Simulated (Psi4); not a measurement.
**MP2/aug-cc-pVDZ run of CH5FSi (SMILES [H][Si]([H])(C)F)**

What is the vertical electron affinity of CH5FSi at MP2/aug-cc-pVDZ? 

The results are computed with Psi4 1.11.

3 further runs of the same task are left out: 3 set aside as unsound or not needed.

## Step 1: The structure to begin with

CH5FSi has 8 atoms, charge 0, and is taken as a singlet. As SMILES, `[H][Si]([H])(C)F`. Geometry: relaxed at GFN2-xTB.

Bond lengths: Si1–C4 1.890 Å, Si1–F8 1.613 Å, Si1–H2 1.456 Å, Si1–H3 1.456 Å, C4–H5 1.085 Å, C4–H6 1.087 Å, C4–H7 1.088 Å. Some angles: C4–Si1–F8 107.5°, Si1–C4–H5 111.5°, Si1–C4–H6 111.2°, Si1–C4–H7 111.2°, H2–Si1–C4 112.8°, H2–Si1–F8 104.4°, H3–Si1–C4 112.9°, H3–Si1–F8 104.4°, H5–C4–H6 107.7°, H5–C4–H7 107.6°.

## Step 2: A single-point energy at MP2/aug-cc-pVDZ

input.json

```json
{
  "schema_name": "qcschema_input",
  "schema_version": 1,
  "molecule": {
    "schema_name": "qcschema_molecule",
    "schema_version": 2,
    "symbols": ["Si", "H", "H", "C", "H", "H", "H", "F"],
    "geometry": [0.88775554, -1.2847681, 0.63880302, 0.77119723, -1.48543812, 3.38015312, 3.42771753, -1.52644517, -0.38883005, -0.8528145, 1.5697199, -0.61710896, -0.04021337, 3.31656384, 0.08630379, -2.83122547, 1.53585601, -0.06392943, -0.78703314, 1.6373721, -2.67035309, -0.57538381, -3.76284156, -0.36505729],
    "molecular_charge": 0,
    "molecular_multiplicity": 1,
    "fix_symmetry": "c1",
    "fix_com": true,
    "fix_orientation": true
  },
  "driver": "energy",
  "model": {
    "method": "mp2",
    "basis": "aug-cc-pVDZ"
  },
  "keywords": {
    "reference": "rhf",
    "puream": true,
    "e_convergence": 1e-09,
    "d_convergence": 1e-08,
    "scf_type": "pk",
    "num_frozen_docc": 7,
    "mp2_type": "conv"
  }
}
```

Started as:

```
$ psi4 --qcschema input.json -n 1 --memory 1600MB
```

stdout:

```text
[...]
                   'protocols': {'error_correction': {'default_policy': True, 'policies': None},
                                 'native_files': 'none',
[...]
  Running in c1 symmetry.
[...]
  Nuclear repulsion =  115.443279731096553
[...]
  Multiplicity = 1
[...]
  Nalpha       = 17
  Nbeta        = 17
[...]
    Number of basis functions: 118
[...]
   @RHF iter   1:  -429.11591404222349   -6.93946e-01   3.92652e-03 ADIIS/DIIS
[...]
   @RHF iter  10:  -429.22995346171643   -1.91562e-11   6.12693e-09 DIIS
[...]
    Orbital Energies [Eh]
    ---------------------
    Doubly Occupied:
       1A    -68.825356     2A    -26.280429     3A    -11.223723
       4A     -6.167576     5A     -4.275206     6A     -4.273571
       7A     -4.273246     8A     -1.573434     9A     -0.960034
      10A     -0.754788    11A     -0.654259    12A     -0.652469
      13A     -0.616458    14A     -0.568269    15A     -0.560428
      16A     -0.481797    17A     -0.460933
[...]
  @RHF Final Energy:  -429.22995346171643
   => Energetics <=
    Nuclear Repulsion Energy =            115.4432797310965526
    One-Electron Energy =                -824.1425170143602372
    Two-Electron Energy =                 279.4692838215472079
    Total Energy =                       -429.2299534617164340
[...]
 Multipole Moments:
 ------------------------------------------------------------------------------------
     Multipole            Electronic (a.u.)      Nuclear  (a.u.)        Total (a.u.)
 ------------------------------------------------------------------------------------
 L = 1.  Multiply by 2.5417464519 to convert [e a0] to [Debye]
 Dipole X            :         -2.4709928            2.6736791            0.2026863
 Dipole Y            :         39.7253697          -38.9560994            0.7692703
 Dipole Z            :         -2.1649228            2.2984172            0.1334944
 Magnitude           :                                                    0.8066470
[...]
	SCS-MP2 Total Energy (a.u.)        :  -429.69475146285532
	SOS-MP2 Total Energy (a.u.)        :  -429.65888105370749
	SCSN-MP2 Total Energy (a.u.)       :  -429.41934922201693
[...]
	SOS-PI-MP2 Total Energy (a.u.)     :  -429.73036898570604
[...]
	MP2 Total Energy (a.u.)            :  -429.69500434915250
[...]
```

The result, in JSON:

```text
{
 "driver": "energy",
 "model": {
  "method": "mp2",
  "basis": "aug-cc-pVDZ"
 },
 "success": true,
 "return_result": -429.6950043491525,
 "properties": {
  "calcinfo_nbasis": 118,
  "calcinfo_nmo": 118,
  "calcinfo_nalpha": 17,
  "calcinfo_nbeta": 17,
  "calcinfo_natom": 8,
  "nuclear_repulsion_energy": 115.44327973109655,
  "return_energy": -429.6950043491525,
  "scf_one_electron_energy": -824.1425170143602,
  "scf_two_electron_energy": 279.4692838215472,
  "scf_dipole_moment": [0.2026862834837706, 0.7692703323251777, 0.1334944095186188],
  "scf_total_energy": -429.22995346171643,
  "scf_iterations": 10,
  "mp2_same_spin_correlation_energy": -0.10761122744349454,
  "mp2_opposite_spin_correlation_energy": -0.357439659992562,
  "mp2_singles_energy": 0.0,
  "mp2_doubles_energy": -0.4650508874360565,
  "mp2_correlation_energy": -0.46505088743606393,
  "mp2_total_energy": -429.6950043491525
 }
}
```

It took 15 s on 1 thread of Intel Xeon 6975P-C (Granite Rapids), shared host; peak memory 0.97 GiB.

## Step 3: The doublet anion, same level

run_ase.py

```python
import numpy as np
from ase.calculators.psi4 import Psi4
from ase import Atoms

a = Atoms(['Si', 'H', 'H', 'C', 'H', 'H', 'H', 'F'], positions=[
    [0.469780, -0.679870, 0.338040],
    [0.408100, -0.786060, 1.788700],
    [1.813870, -0.807760, -0.205760],
    [-0.451290, 0.830660, -0.326560],
    [-0.021280, 1.755050, 0.045670],
    [-1.498220, 0.812740, -0.033830],
    [-0.416480, 0.866460, -1.413090],
    [-0.304480, -1.991210, -0.193180],
])
calc = Psi4(atoms=a, method='mp2', basis='aug-cc-pVDZ', memory='1600MB', num_threads=1, charge=-1, multiplicity=2, label='psi4-calc', reference='uhf')
calc.psi4.set_options({'puream': True, 'e_convergence': 1e-09, 'd_convergence': 1e-08, 'scf_type': 'pk', 'num_frozen_docc': 7, 'mp2_type': 'conv', 'maxiter': 200})
a.calc = calc

print(f'energy: {a.get_potential_energy():.6f} eV')
```

Started as:

```
$ python run_ase.py
```

psi4-calc.dat:

```text
[...]
  Running in c1 symmetry.
[...]
  Nuclear repulsion =  115.443279717707085
[...]
  Multiplicity = 2
[...]
  Nalpha       = 18
  Nbeta        = 17
[...]
    Number of basis functions: 118
[...]
   @UHF iter   1:  -428.96653278519705   -5.44565e-01   4.47774e-03 DIIS/ADIIS
[...]
   @UHF iter  25:  -429.19577249305030   -1.97247e-11   4.81260e-09 DIIS
[...]
   @S^2 Observed:                7.501812495E-01
[...]
    Orbital Energies [Eh]
    ---------------------
    Alpha Occupied:
       1A    -68.703533     2A    -26.169491     3A    -11.088310
       4A     -6.046047     5A     -4.153696     6A     -4.151955
       7A     -4.151590     8A     -1.463451     9A     -0.827054
      10A     -0.641081    11A     -0.543574    12A     -0.541924
      13A     -0.498790    14A     -0.435459    15A     -0.424244
      16A     -0.362071    17A     -0.333674    18A      0.033050
    Alpha Virtual:
      19A      0.128214    20A      0.135411    21A      0.138441
      22A      0.167244    23A      0.175703    24A      0.176393
      25A      0.192838    26A      0.244527    27A      0.261873
[...]
  @UHF Final Energy:  -429.19577249305030
   => Energetics <=
    Nuclear Repulsion Energy =            115.4432797177070853
    One-Electron Energy =                -828.2490341265599909
    Two-Electron Energy =                 283.6099819158025639
    Total Energy =                       -429.1957724930502991
  UHF NO Occupations:
  HONO-2 :   16  A 1.9999755
  HONO-1 :   17  A 1.9999633
[...]
 Multipole Moments:
 ------------------------------------------------------------------------------------
     Multipole            Electronic (a.u.)      Nuclear  (a.u.)        Total (a.u.)
 ------------------------------------------------------------------------------------
 L = 1.  Multiply by 2.5417464519 to convert [e a0] to [Debye]
 Dipole X            :         -0.3189053            0.4343309            0.1154256
 Dipole Y            :        -10.3479295            6.2377991           -4.1101304
 Dipole Z            :         -0.2190963            0.2392457            0.0201494
 Magnitude           :                                                    4.1118002
[...]
	SCS-MP2 Total Energy (a.u.)        :  -429.66507565500297
	SOS-MP2 Total Energy (a.u.)        :  -429.62822574436302
	SCSN-MP2 Total Energy (a.u.)       :  -429.39034002122912
[...]
	SOS-PI-MP2 Total Energy (a.u.)     :  -429.70030128624848
[...]
	MP2 Total Energy (a.u.)            :  -429.66669993439734
[...]
```

Standard output:

```text
Memory set to   1.490 GiB by Python driver.
  Threads set to 1 by Python driver.

  Memory set to   1.490 GiB by Python driver.
  Threads set to 1 by Python driver.
energy: -11691.826434 eV
```

Wall time 20 s (1 thread of Intel Xeon 6975P-C (Granite Rapids), shared host); peak memory 0.98 GiB.

## Step 4: Outcome

Level: MP2/aug-cc-pVDZ, 7 core orbitals frozen.

| quantity | value |
| --- | --- |
| singlet CH5FSi: total energy | -429.69500 Eh |
| singlet CH5FSi: HOMO energy (Hartree–Fock orbitals) | -12.54 eV |
| singlet CH5FSi: LUMO energy (Hartree–Fock orbitals) | 0.96 eV |
| singlet CH5FSi: HOMO–LUMO gap (Hartree–Fock orbitals) | 13.50 eV |
| singlet CH5FSi: correlation energy (7 core orbitals frozen) | -465.1 mEh |
| doublet anion: total energy | -429.66670 Eh |
| doublet anion: HOMO energy (Hartree–Fock orbitals) (highest over α and β) | 0.90 eV |
| doublet anion: LUMO energy (Hartree–Fock orbitals) (lowest over α and β) | 3.49 eV |
| doublet anion: correlation energy (7 core orbitals frozen) | -470.9 mEh |
| doublet anion: ⟨S²⟩ of the reference determinant | 0.750 |
| vertical electron affinity (to the doublet anion) | -0.770 eV |

The anion lies 0.77 eV (17.8 kcal/mol) above the neutral: the electron isn't bound at this level, and such a value depends on the basis. The HOMO (doublet anion) lies at positive energy, 0.90 eV: the electron is unbound at this level or held by a compact basis; values depend on the basis.
